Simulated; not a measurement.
in.yaml

```yaml
crystal:
  periodic: [false, false, false]
  atoms:
    - {symbol: Si, position_ang: [0.000000, 0.000000, 0.000000]}
    - {symbol: Al, position_ang: [0.000000, 0.000000, 3.288000]}
basis:
  gaussian: {orbitals: def2-SVPD}
magnetization: {spin_polarized: false, initial_magnetization: 3}
correlation: {method: mp2, electrons: all}
scf: {lower_state_search: off}
```

```sh
$ dft run in.yaml --threads 1 --pin off --events-out ev --progress --plain --max-ram 2393MiB
```

Output:

```
these checks for a lower state are left out or cut short: stability, starts, cluster_reference, orbital_swaps, neighbouring_geometries, increment
442 factors; integrals over basis functions are off by at most 4.5e-4 eV
mean field evaluation 1: about -14437.0501 eV, gradient 5.4e0 eV
mean field evaluation 2: about -14437.0562 eV, gradient 5.4e0 eV
mean field evaluation 4: about -14437.5545 eV, gradient 1.8e0 eV
mean field evaluation 8: about -14437.6225 eV, gradient 2.3e-1 eV
mean field evaluation 16: about -14437.6281 eV, gradient 2.6e-6 eV
mean field -14437.62810360 eV, -530.5730466314 hartree, gradient 2.6e-6 eV, S^2 3.750000; 0 other end points of the search recorded, 0 dependent functions left out
reference -14437.62810360 eV, -530.5730466314 hartree; 15, 12 occupied and 33, 36 virtual orbitals, 442 factors
second order -3.05889548 eV of doubles, -0.03865225 eV of singles
Total energy: -14440.72565133 eV, -530.6868794110 hartree
Checks for a lower state left out: stability, starts, cluster_reference, orbital_swaps, neighbouring_geometries, increment
```

Ran on 1 thread of AMD EPYC, shared host: 0.56 s wall, 0.08 GiB peak host memory.
